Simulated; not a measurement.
# C4H8O: levels of theory, part 3 of 3

The task, for C4H8O: compare levels of theory; the runs are relaxing the atoms, harmonic vibrations and batch of species.

DFT unrestricted wB97X-V, Gaussian basis def2-TZVP, and further levels as typed in the inputs. Earlier steps stand in the parts before.

## (11) Batch of species: r2SCAN, Gaussian basis def2-TZVPP

It takes final geometries of earlier steps.

Contents of input.yaml:

```yaml
basis:
  gaussian: { orbitals: def2-TZVPP }
hamiltonian:
  xc: r2scan
batch:
  members: [n.yaml, c.yaml, vc.yaml]
# c.yaml, one of 3 members:
crystal:
  periodic: [false, false, false]
  atoms:
    - { symbol: O, position_ang: [-1.74422477, -1.51617169, -0.0858405] }
    - { symbol: C, position_ang: [-0.99299295, -0.96003542, -0.78974621] }
    - { symbol: C, position_ang: [-0.05609364, 0.29296814, -0.27963802] }
    - { symbol: C, position_ang: [1.3284826, -0.33568384, -0.22683982] }
    - { symbol: C, position_ang: [-0.58103425, 0.89323407, 0.9939606] }
    - { symbol: H, position_ang: [-0.80932397, -1.22702493, -1.84943293] }
    - { symbol: H, position_ang: [-0.17056986, 0.95589249, -1.14464597] }
    - { symbol: H, position_ang: [2.01241676, 0.49455479, -0.00609613] }
    - { symbol: H, position_ang: [1.42319009, -1.06242501, 0.57946982] }
    - { symbol: H, position_ang: [1.64380346, -0.77772963, -1.17120328] }
    - { symbol: H, position_ang: [-0.48958352, 0.21447267, 1.84030165] }
    - { symbol: H, position_ang: [-1.61143147, 1.23437514, 0.90382312] }
    - { symbol: H, position_ang: [0.03365234, 1.77791611, 1.19582521] }
magnetization:
  spin_polarized: true
  initial_magnetization: 1
total_charge: 1
```

Launch:

```bash
> dft run input.yaml --threads 4 --pin off --max-ram 12288MiB --backend cpu --events-out ev --progress --plain --runs-dir out
```

Output (excerpt; [...] marks lines left out):

```text
Warning: RAYON_NUM_THREADS=4 ignored (pool sized by the plan → 4); use --threads N
[...]
Functional definition: r2SCAN
[...]
Member 0: Total energy: -6324.26289432 eV, -232.4123746268 hartree
Member 1: Total energy: -6314.91742596 eV, -232.0689349994 hartree
Member 2: Total energy: -6314.77620828 eV, -232.0637453452 hartree
```

Run time: 26 s. Hardware: 4 threads of AMD EPYC 7R43 (Zen 3), shared host; peak memory 1.1 GiB.

## (12) Batch of species: B3LYP, Gaussian basis def2-TZVPP

It takes final geometries of earlier steps.

Edit input.yaml of step 11 so:

```diff
@@ -3,3 +3,3 @@
 hamiltonian:
-  xc: r2scan
+  xc: { name: B3LYP }
 batch:
```

Launch:

```bash
> dft run input.yaml --threads 4 --pin off --max-ram 12288MiB --backend cpu --events-out ev --progress --plain --runs-dir out
```

Output (excerpt; [...] marks lines left out):

```text
Warning: RAYON_NUM_THREADS=4 ignored (pool sized by the plan → 4); use --threads N
[...]
Functional definition: B3LYP
[...]
Member 0: Total energy: -6328.24458192 eV, -232.5586989472 hartree
Member 2: Total energy: -6318.52075763 eV, -232.2013549958 hartree
Member 1: Total energy: -6318.67209654 eV, -232.2069165979 hartree
```

Wall time 16 s (4 threads of AMD EPYC 7R43 (Zen 3), shared host); peak memory 1.6 GiB.

## (13) Batch of species: PBE0, Gaussian basis def2-TZVPP

It takes final geometries of earlier steps.

Edit input.yaml of step 12 so:

```diff
@@ -3,3 +3,3 @@
 hamiltonian:
-  xc: { name: B3LYP }
+  xc: pbe0
 batch:
```

Launch:

```bash
> dft run input.yaml --threads 4 --pin off --max-ram 12288MiB --backend cpu --events-out ev --progress --plain --runs-dir out
```

Output (excerpt; [...] marks lines left out):

```text
Warning: RAYON_NUM_THREADS=4 ignored (pool sized by the plan → 4); use --threads N
[...]
Functional definition: PBE0
[...]
Member 0: Total energy: -6320.47162621 eV, -232.2730480938 hartree
Member 2: Total energy: -6310.82662745 eV, -231.9186009268 hartree
Member 1: Total energy: -6310.94801703 eV, -231.9230619116 hartree
```

It took 16 s on 4 threads of AMD EPYC 7R43 (Zen 3), shared host; peak memory 1.8 GiB.

## (14) Batch of species: CAM-B3LYP, Gaussian basis def2-TZVPP

It takes final geometries of earlier steps.

Edit input.yaml of step 13 so:

```diff
@@ -3,3 +3,3 @@
 hamiltonian:
-  xc: pbe0
+  xc: { name: CAM-B3LYP }
 batch:
```

Launch:

```bash
> dft run input.yaml --threads 4 --pin off --max-ram 12288MiB --backend cpu --events-out ev --progress --plain --runs-dir out
```

Output (excerpt; [...] marks lines left out):

```text
Warning: RAYON_NUM_THREADS=4 ignored (pool sized by the plan → 4); use --threads N
[...]
Functional definition: CAM-B3LYP
[...]
Member 0: Total energy: -6324.83785495 eV, -232.4335040403 hartree
Member 1: Total energy: -6315.12658210 eV, -232.0766213457 hartree
Member 2: Total energy: -6315.00364381 eV, -232.0721034469 hartree
```

Run time: 22 s. Hardware: 4 threads of AMD EPYC 7R43 (Zen 3), shared host; peak memory 2 GiB.

## (15) Batch of species: wB97X-V, Gaussian basis def2-TZVPP

It takes final geometries of earlier steps.

Edit input.yaml of step 14 so:

```diff
@@ -3,3 +3,3 @@
 hamiltonian:
-  xc: { name: CAM-B3LYP }
+  xc: { name: wB97X-V }
 batch:
```

Launch:

```bash
> dft run input.yaml --threads 4 --pin off --max-ram 12288MiB --backend cpu --events-out ev --progress --plain --runs-dir out
```

Output (excerpt; [...] marks lines left out):

```text
Warning: RAYON_NUM_THREADS=4 ignored (pool sized by the plan → 4); use --threads N
[...]
Functional definition: wB97X-V
[...]
      + integral(e_c_pw_opposite_spin*poly(b97_u_opposite, cos0, cos1)) + vv10(b, c)
[...]
      + integral(e_c_pw_opposite_spin*poly(b97_u_opposite, cos0, cos1)) + vv10(b, c)
[...]
      + integral(e_c_pw_opposite_spin*poly(b97_u_opposite, cos0, cos1)) + vv10(b, c)
Member 0: Total energy: -6326.10901521 eV, -232.4802183182 hartree
Member 1: Total energy: -6316.42673543 eV, -232.1244010994 hartree
Member 2: Total energy: -6316.31319004 eV, -232.1202283832 hartree
```

It took 44 s on 4 threads of AMD EPYC 7R43 (Zen 3), shared host; peak memory 2.5 GiB.

## (16) Batch of species: wB97M-V, Gaussian basis def2-TZVPP

It takes final geometries of earlier steps.

Edit input.yaml of step 15 so:

```diff
@@ -3,3 +3,3 @@
 hamiltonian:
-  xc: { name: wB97X-V }
+  xc: { name: wB97M-V }
 batch:
```

Launch:

```bash
> dft run input.yaml --threads 4 --pin off --max-ram 12288MiB --backend cpu --events-out ev --progress --plain --runs-dir out
```

Output (excerpt; [...] marks lines left out):

```text
Warning: RAYON_NUM_THREADS=4 ignored (pool sized by the plan → 4); use --threads N
[...]
Functional definition: wB97M-V
[...]
  gx(w, u) = 1 - cx + cx01*u + cx10*w
  gss(w, u) = css00 + css04*u^4 + css10*w + css20*w^2 + css43*w^4*u^3
  gos(w, u) = cos00 + cos10*w + (cos20 + cos21*u)*w^2 + (cos60 + cos61*u)*w^6
[...]
      + integral(e_c_pw_mod_opposite_spin*gos(b97_w_opposite, b97_u_opposite)) + vv10(b, c)
[...]
  gx(w, u) = 1 - cx + cx01*u + cx10*w
[...]
      + integral(e_c_pw_mod_opposite_spin*gos(b97_w_opposite, b97_u_opposite)) + vv10(b, c)
[...]
  gx(w, u) = 1 - cx + cx01*u + cx10*w
  gss(w, u) = css00 + css04*u^4 + css10*w + css20*w^2 + css43*w^4*u^3
  gos(w, u) = cos00 + cos10*w + (cos20 + cos21*u)*w^2 + (cos60 + cos61*u)*w^6
[...]
      + integral(e_c_pw_mod_opposite_spin*gos(b97_w_opposite, b97_u_opposite)) + vv10(b, c)
Member 0: Total energy: -6325.02229960 eV, -232.4402822561 hartree
Member 1: Total energy: -6315.34661774 eV, -232.0847075064 hartree
Member 2: Total energy: -6315.21933580 eV, -232.0800299813 hartree
```

Run time: 47 s. Hardware: 4 threads of AMD EPYC 7R43 (Zen 3), shared host; peak memory 2.6 GiB.

## (17) Batch of species: B2PLYP, Gaussian basis def2-TZVPP

It takes final geometries of earlier steps.

Edit input.yaml of step 16 so:

```diff
@@ -3,3 +3,3 @@
 hamiltonian:
-  xc: { name: wB97M-V }
+  xc: { name: B2PLYP }
 batch:
```

Launch:

```bash
> dft run input.yaml --threads 4 --pin off --max-ram 12288MiB --backend cpu --events-out ev --progress --plain --runs-dir out
```

Output (excerpt; [...] marks lines left out):

```text
Warning: RAYON_NUM_THREADS=4 ignored (pool sized by the plan → 4); use --threads N
[...]
Functional definition: B2PLYP
[...]
Member 0: Total energy: -6322.60437838 eV, -232.3514252904 hartree
Member 1: Total energy: -6312.96289387 eV, -231.9971072697 hartree
Member 2: Total energy: -6312.78227920 eV, -231.9904698031 hartree
```

Run time: 34 s. Hardware: 4 threads of AMD EPYC 7R43 (Zen 3), shared host; peak memory 2.4 GiB.

## (18) Batch of species: CCSD(T) on Hartree-Fock, Gaussian basis cc-pVDZ

It takes final geometries of earlier steps.

Edit input.yaml of step 17 so:

```diff
@@ -1,5 +1,9 @@
 basis:
-  gaussian: { orbitals: def2-TZVPP }
+  gaussian: { orbitals: cc-pVDZ }
 hamiltonian:
-  xc: { name: B2PLYP }
+  xc: hf
+correlation:
+  method: ccsd_t
+scf:
+  omitted_lower_state_checks: [cluster_reference, increment]
 batch:
```

Launch:

```bash
> dft run input.yaml --threads 4 --pin off --max-ram 12288MiB --backend cpu --events-out ev --progress --plain --runs-dir out
```

Output (excerpt; [...] marks lines left out):

```text
Warning: RAYON_NUM_THREADS=4 ignored (pool sized by the plan → 4); use --threads N
[...]
Functional definition: HF
[...]
Member 0: Total energy: -6308.35509228 eV, -231.8277736847 hartree
Member 0: Checks for a lower state left out: cluster_reference, increment
Member 1: Total energy: -6298.90695500 eV, -231.4805610437 hartree
Member 1: Checks for a lower state left out: cluster_reference, increment
Member 2: Total energy: -6298.81633169 eV, -231.4772306986 hartree
Member 2: Checks for a lower state left out: cluster_reference, increment
```

Run time: 86 s. Hardware: 4 threads of AMD EPYC 7R43 (Zen 3), shared host; peak memory 3 GiB.

## (19) Batch of species: CCSD(T) on Hartree-Fock, Gaussian basis cc-pVTZ

It takes final geometries of earlier steps.

Edit input.yaml of step 18 so:

```diff
@@ -1,3 +1,3 @@
 basis:
-  gaussian: { orbitals: cc-pVDZ }
+  gaussian: { orbitals: cc-pVTZ }
 hamiltonian:
@@ -9,4 +9,4 @@
 batch:
-  members: [n.yaml, c.yaml, vc.yaml]
-# c.yaml, one of 3 members:
+  members: [n.yaml, c.yaml]
+# c.yaml, one of 2 members:
 crystal:
```

Launch:

```bash
> dft run input.yaml --threads 4 --pin off --max-ram 12288MiB --backend cpu --events-out ev --progress --plain --runs-dir out
```

Output:

```text
Warning: RAYON_NUM_THREADS=4 ignored (pool sized by the plan → 4); use --threads N
Engine: dft, x86_64-unknown-linux-gnu
Functional definition: HF
  exchange = exact_x
  correlation = 0
  exchange = exact_x
  correlation = 0
Member 0: Total energy: -6314.89005902 eV, -232.0679292829 hartree
Member 0: Checks for a lower state left out: cluster_reference, increment
Member 1: Total energy: -6305.16473596 eV, -231.7105302524 hartree
Member 1: Checks for a lower state left out: cluster_reference, increment
```

Wall time 36 min (4 threads of AMD EPYC 7R43 (Zen 3), shared host); peak memory 6.6 GiB.

## (20) Batch of species: MP2 on Hartree-Fock, Gaussian basis cc-pVQZ

It takes final geometries of earlier steps.

Edit input.yaml of step 19 so:

```diff
@@ -1,3 +1,3 @@
 basis:
-  gaussian: { orbitals: cc-pVTZ }
+  gaussian: { orbitals: cc-pVQZ }
 hamiltonian:
@@ -5,5 +5,3 @@
 correlation:
-  method: ccsd_t
-scf:
-  omitted_lower_state_checks: [cluster_reference, increment]
+  method: mp2
 batch:
```

Launch:

```bash
> dft run input.yaml --threads 4 --pin off --max-ram 12288MiB --backend cpu --events-out ev --progress --plain --runs-dir out
```

Output:

```text
Warning: RAYON_NUM_THREADS=4 ignored (pool sized by the plan → 4); use --threads N
Engine: dft, x86_64-unknown-linux-gnu
Functional definition: HF
  exchange = exact_x
  correlation = 0
  exchange = exact_x
  correlation = 0
Member 0: Total energy: -6314.81527476 eV, -232.0651810120 hartree
Member 1: Total energy: -6304.47714572 eV, -231.6852617773 hartree
```

Wall time 74 s (4 threads of AMD EPYC 7R43 (Zen 3), shared host); peak memory 4.7 GiB.

## (21) Batch of species: CCSD(T) on Hartree-Fock, Gaussian basis cc-pVDZ

It takes final geometries of earlier steps.

Edit input.yaml of step 20 so:

```diff
@@ -1,3 +1,3 @@
 basis:
-  gaussian: { orbitals: cc-pVQZ }
+  gaussian: { orbitals: cc-pVDZ }
 hamiltonian:
@@ -5,6 +5,8 @@
 correlation:
-  method: mp2
+  method: ccsd_t
+scf:
+  omitted_lower_state_checks: [cluster_reference, increment]
 batch:
-  members: [n.yaml, c.yaml]
-# c.yaml, one of 2 members:
+  members: [n.yaml, c.yaml, vc.yaml]
+# c.yaml, one of 3 members:
 crystal:
@@ -26,3 +28,3 @@
 magnetization:
-  spin_polarized: true
+  spin_polarized: false
   initial_magnetization: 1
```

Launch:

```bash
> dft run input.yaml --threads 4 --pin off --max-ram 12288MiB --backend cpu --events-out ev --progress --plain --runs-dir out
```

Output (excerpt; [...] marks lines left out):

```text
Warning: RAYON_NUM_THREADS=4 ignored (pool sized by the plan → 4); use --threads N
[...]
Functional definition: HF
[...]
Member 0: Total energy: -6308.35509228 eV, -231.8277736847 hartree
Member 0: Checks for a lower state left out: cluster_reference, increment
Member 1: Total energy: -6298.91063306 eV, -231.4806962098 hartree
Member 1: Checks for a lower state left out: cluster_reference, increment
Member 2: Total energy: -6298.81877294 eV, -231.4773204127 hartree
Member 2: Checks for a lower state left out: cluster_reference, increment
```

It took 91 s on 4 threads of AMD EPYC 7R43 (Zen 3), shared host; peak memory 3 GiB.

## (22) Batch of species: CCSD(T) on Hartree-Fock, Gaussian basis cc-pVTZ

It takes final geometries of earlier steps.

Contents of input.yaml:

```yaml
basis:
  gaussian: { orbitals: cc-pVTZ }
hamiltonian:
  xc: hf
correlation:
  method: ccsd_t
scf:
  omitted_lower_state_checks: [cluster_reference, increment]
batch:
  members: [n.yaml, c.yaml]
# c.yaml, one of 2 members:
crystal:
  periodic: [false, false, false]
  atoms:
    - { symbol: O, position_ang: [-1.7489412, -1.5216087, -0.06756431] }
    - { symbol: C, position_ang: [-1.01769659, -0.98931317, -0.79661665] }
    - { symbol: C, position_ang: [-0.03050863, 0.3168927, -0.27451967] }
    - { symbol: C, position_ang: [1.33264429, -0.33161636, -0.2242597] }
    - { symbol: C, position_ang: [-0.58032535, 0.89344118, 0.99329078] }
    - { symbol: H, position_ang: [-0.81292333, -1.2151223, -1.86019482] }
    - { symbol: H, position_ang: [-0.17236998, 0.95795029, -1.14949229] }
    - { symbol: H, position_ang: [2.03020127, 0.4885686, -0.00872094] }
    - { symbol: H, position_ang: [1.41924293, -1.05636519, 0.58380968] }
    - { symbol: H, position_ang: [1.64092363, -0.77691534, -1.1686848] }
    - { symbol: H, position_ang: [-0.48898294, 0.20991771, 1.83450834] }
    - { symbol: H, position_ang: [-1.61112187, 1.22703251, 0.89262115] }
    - { symbol: H, position_ang: [0.02614861, 1.78148095, 1.20576078] }
magnetization:
  spin_polarized: true
  initial_magnetization: 1
total_charge: 1
```

Launch:

```bash
> dft run input.yaml --threads 4 --pin off --max-ram 12288MiB --backend cpu --events-out ev --progress --plain --runs-dir out
```

Output:

```text
Warning: RAYON_NUM_THREADS=4 ignored (pool sized by the plan → 4); use --threads N
Engine: dft, x86_64-unknown-linux-gnu
Functional definition: HF
  exchange = exact_x
  correlation = 0
  exchange = exact_x
  correlation = 0
Member 0: Total energy: -6314.89275788 eV, -232.0680284640 hartree
Member 0: Checks for a lower state left out: cluster_reference, increment
Member 1: Total energy: -6305.15091689 eV, -231.7100224108 hartree
Member 1: Checks for a lower state left out: cluster_reference, increment
```

It took 37 min on 4 threads of AMD EPYC 7R43 (Zen 3), shared host; peak memory 6.6 GiB.

## (23) Summary of results

This closing draws on all 3 parts.

```
step                                           level  energy above the lowest (eV)  charge  2S+1 typed  ⟨S²⟩  dipole (D)     time
   2  unrestricted wB97X-V, Gaussian basis def2-TZVP                         0.000       1           2  0.76         n/a  2.7 min
   3  unrestricted wB97X-V, Gaussian basis def2-TZVP                         0.000       1           2  0.76         n/a  6.9 min
   6                B2PLYP, Gaussian basis def2-TZVP                           n/a       0           1  0.00        2.76  1.8 min
   7   unrestricted B2PLYP, Gaussian basis def2-TZVP                           n/a       1           2  0.77         n/a  3.9 min
```

Energies compare only among runs of one formula, size, charge, level and basis; each such set counts from its lowest member.

```
                     quantity            value
harmonic frequencies (step 3)  67 to 3171 cm⁻¹
   zero-point energy (step 3)         2.989 eV
```

What this shows: In step 3 all modes are real: a minimum.
